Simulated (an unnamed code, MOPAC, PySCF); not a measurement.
Molecule: C2H3S (charge -1, singlet). SMILES: [CH-]1CS1
Geometry from a B3LYP-D3(BJ)/def2-TZVP (unnamed code) optimisation:
```xyz
6

C     -0.1130    -0.8262    -0.9350
S     -0.0049    -0.0107     0.8696
C     -0.0216     0.6483    -0.8462
H      0.9222    -1.1936    -1.0633
H      0.8867     1.2037    -1.1091
H     -0.9225     1.2286    -1.0535
```
Charge -1, spin multiplicity 1.

Unscaled harmonic wavenumbers (cm⁻¹) in rising order, each level at the stationary point that it reaches from this structure (no distance between atoms moves by over 0.3 Å); the order of modes can differ between levels, and a negative number is imaginary. B3LYP-D3(BJ)/def2-TZVP (PySCF, at the structure above): 430, 616, 884, 922, 994, 1046, 1064, 1232, 1483, 2870, 2965, 3031.

AM1 (MOPAC): 230, 640, 834, 843, 861, 1057, 1117, 1345, 1438, 3053, 3083, 3140. Zero-point energy 25.2 against 25.1 kcal/mol; where all levels lie over 400 cm⁻¹, the wavenumbers are on average 1.002 times those of B3LYP-D3(BJ)/def2-TZVP.

PM3 (MOPAC): 473, 622, 817, 833, 911, 1027, 1080, 1304, 1431, 3022, 3038, 3093. Zero-point energy 25.2 against 25.1 kcal/mol; where all levels lie over 400 cm⁻¹, the wavenumbers are on average 0.988 times those of B3LYP-D3(BJ)/def2-TZVP.

HF/6-31G* (unnamed code): 324, 674, 990, 1027, 1095, 1181, 1204, 1384, 1656, 3077, 3185, 3244. Zero-point energy 27.2 against 25.1 kcal/mol; where all levels lie over 400 cm⁻¹, the wavenumbers are on average 1.104 times those of B3LYP-D3(BJ)/def2-TZVP.

B3LYP/6-31G* (unnamed code): 405, 609, 890, 939, 1003, 1061, 1090, 1274, 1534, 2828, 2952, 3028. Zero-point energy 25.2 against 25.1 kcal/mol; where all levels lie over 400 cm⁻¹, the wavenumbers are on average 1.010 times those of B3LYP-D3(BJ)/def2-TZVP.
